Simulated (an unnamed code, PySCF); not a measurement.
Dimer: NH3 (SMILES N) (first 4 atoms) with C2H4 (SMILES C=C); geometry from B3LYP-D3(BJ)/def2-TZVP, rigid monomers moved along the line of their centres of mass till N1···H10 is 2.26 Å.
(charge 0, multiplicity 1):
| atom | x (Å) | y (Å) | z (Å) |
|---|---|---|---|
| N | 0.1230 | -0.0871 | -0.1661 |
| H | 0.3289 | 0.7078 | -0.7604 |
| H | 0.7236 | -0.8490 | -0.4598 |
| H | -0.8335 | -0.3655 | -0.3544 |
| C | -0.4258 | -0.3196 | 3.8903 |
| C | 0.3684 | 0.4138 | 3.1228 |
| H | -1.1167 | -1.0389 | 3.4656 |
| H | -0.4215 | -0.2350 | 4.9708 |
| H | 1.0567 | 1.1309 | 3.5567 |
| H | 0.3615 | 0.3255 | 2.0416 |

Quantity: the interaction energy.

Monomers are frozen at their geometry in the pair; levels with a basis set take the counterpoise correction.

Frozen-core correlation. CBS(a, b) extrapolates the correlation energy as X⁻³ and adds the Hartree–Fock energy of set b.

The values were computed with the unnamed code; PySCF for the dispersion terms. Values without a source in brackets are computed.

Costs are ratios of core time to PBE/def2-TZVPPD (roughly 4 s), for whole runs (searches for the state included, and forces where a run took them) on one shared machine, so rough; each difference counts from -0.62 kcal/mol (MP2/CBS(aug-cc-pVDZ, aug-cc-pVTZ) + ΔCCSD(T)/aug-cc-pVDZ, a level with limits of its own).

| level | basis functions | cost |
|---|---|---|
| PBE/def2-TZVPPD | 230 | ×1 |
| PBE-D3(BJ)/def2-TZVPPD | 230 | ×1 |
| MP2/aug-cc-pVTZ | 299 | ×1 |
| PBE0/def2-TZVPPD | 230 | ×1 |
| PBE0-D3(BJ)/def2-TZVPPD | 230 | ×1 |
| B3LYP/def2-TZVPPD | 230 | ×1 |
| B3LYP-D3(BJ)/def2-TZVPPD | 230 | ×1 |
| r2SCAN/def2-TZVPPD | 230 | ×2 |
| r2SCAN-D3(BJ)/def2-TZVPPD | 230 | ×2 |
| wB97X-V/def2-TZVPPD | 230 | ×3 |
| wB97M-V/def2-TZVPPD | 230 | ×3 |
| CCSD(T)/aug-cc-pVDZ | 132 | ×7 |

Each difference (kcal/mol): PBE/def2-TZVPPD 0.10; PBE-D3(BJ)/def2-TZVPPD -0.54; MP2/aug-cc-pVTZ 0.10; PBE0/def2-TZVPPD 0.13; PBE0-D3(BJ)/def2-TZVPPD -0.47; B3LYP/def2-TZVPPD 0.80; B3LYP-D3(BJ)/def2-TZVPPD -0.15; r2SCAN/def2-TZVPPD 0.37; r2SCAN-D3(BJ)/def2-TZVPPD 0.09; wB97X-V/def2-TZVPPD 0.04; wB97M-V/def2-TZVPPD 0.04; CCSD(T)/aug-cc-pVDZ 0.48.
